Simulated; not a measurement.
# Heat of formation of C3H7F (1-fluoropropane) from total energies

C3H7F: 11 atoms, total charge 0, spin state singlet. SMILES: `CCCF`. The coordinates come from a PBE0-D4/def2-TZVP relaxation. This is one conformer, not always the lowest.

Total energies at HSE06/6-31G* (spherical functions); the atoms run unrestricted:

```
species    state  energy (Eh)
  C3H7F  singlet  -218.109731
      C  triplet   -37.790136
      F  doublet   -99.619605
      H  doublet    -0.498830
```

Harmonic wavenumbers at B3LYP/6-31G*, in cm⁻¹: 149, 228, 317, 482, 780, 880, 932, 995, 1093, 1136, 1193, 1284, 1318, 1401, 1434, 1455, 1507, 1526, 1540, 1547, 3035, 3042, 3051, 3074, 3087, 3116, 3135.

Measured heats of formation of the gaseous atoms at 298.15 K, in kJ/mol: C 716.9, F 79.4, H 218.0. Spin-orbit lowering of the atoms at 298 K (mean of the ground term's levels less their thermal mean, from spectra), in kJ/mol: C 0.02, F 1.29. Take 1 Eh = 2625.50 kJ/mol, 1 cm⁻¹ = 0.0119627 kJ/mol, RT = 2.479 kJ/mol.

Q: What heat of formation follows?

A: 
1. Electronic atomisation energy: 3 × (-37.790136) + (-99.619605) + 7 × (-0.498830) − (-218.109731) = 1.627908 Eh = 4274.1 kJ/mol.
2. Zero-point energy: half the sum of the wavenumbers, 21368.5 cm⁻¹ = 255.6 kJ/mol.
3. Thermal vibrational enthalpy, Σ hcν̃/(exp(hcν̃/kT) − 1): 5.7 kJ/mol. Translation, rotation and pV of a non-linear molecule: 4 RT = 9.9 kJ/mol.
4. The 11 free atoms carry 5/2 RT each: 68.2 kJ/mol.
5. Spin-orbit coupling lowers the free atoms by 3 × 0.02 + 1.29 = 1.4 kJ/mol.
6. Atomisation enthalpy at 298 K: 4274.1 − 1.4 − 255.6 − 5.7 − 9.9 + 68.2 = 4069.7 kJ/mol.
7. Sum of the atoms' heats of formation: 3756.1 kJ/mol. Heat of formation: 3756.1 − 4069.7 = -313.6 kJ/mol.

The tabulated value is -285.9 kJ/mol (CRC Handbook of Chemistry and Physics), so this level is off by -27.7 kJ/mol, or 0.7 % of the atomisation enthalpy that the table implies (4041.9 kJ/mol). Anharmonicity and any spin-orbit splitting of the molecule are left out.

Timing: 5 timed runs behind this took 0.18 s to 2.2 min of wall time each (median 0.48 s), on one thread of Arm Neoverse V1. Launch command of the longest: `dft run run.yaml --threads 1 --pin off --max-ram 3480MiB --events-out events.jsonl --progress --plain --runs-dir runs`. The hosts were shared, and the program was a development build.
